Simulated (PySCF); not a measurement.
Gas-phase reaction: 2 HNC + 2 C₂H₆ ⇌ 2 CH₂NH + C₄H₈ (1-butene)

Energies from PySCF, thermal terms from the rigid-rotor harmonic-oscillator model, ideal gas at 1 bar. S°(298 K) at PBE0/def2-TZVP differs from the NASA 1993 table for C₄H₈ (1-butene) (-15 J/mol/K); whether the harmonic model or the table's entry is off was not settled. † marks an energy on the PBE0/def2-TZVP geometry and frequencies; other levels use their own. CCSD(T) freezes the core. 6-31G* has spherical d functions here. All species are closed-shell singlets. B3LYP is the form with VWN-RPA correlation. CH₂NH: computed as isolated molecules; such fragments, hydroxides, amides, oligomers or adducts are transient or little studied in the gas. CCSD(T) isn't extrapolated to the basis-set limit. The harmonic model lacks anharmonicity and excited electronic states, which grow with temperature; levels with a mode under 35 cm⁻¹ are left out. Internal rotation in C₂H₆, C₄H₈ (1-butene) is treated as a harmonic vibration of one conformer, which makes the entropy rough.

```
level               ΔE electronic, kJ  ΔH°(298 K), kJ  ΔS°(298 K), J/K  ΔG°(800 K), kJ
------------------  -----------------  --------------  ---------------  --------------
B3LYP/6-31G*                      -58             -46             -119              54
B3LYP/def2-TZVP†                  -45             -32             -119              68
CCSD(T)/def2-SVP†                 -31             -17             -119              82
M06-2X/def2-TZVP†                 -39             -25             -119              74
PBE/def2-TZVP†                    -78             -65             -119              35
ωB97M-V/def2-TZVP†                -38             -25             -119              75
ωB97X-V/def2-TZVP†                -50             -36             -119              63
```
ΔH° is lowest at PBE/def2-TZVP† and highest at CCSD(T)/def2-SVP†. No reference value is set beside these.
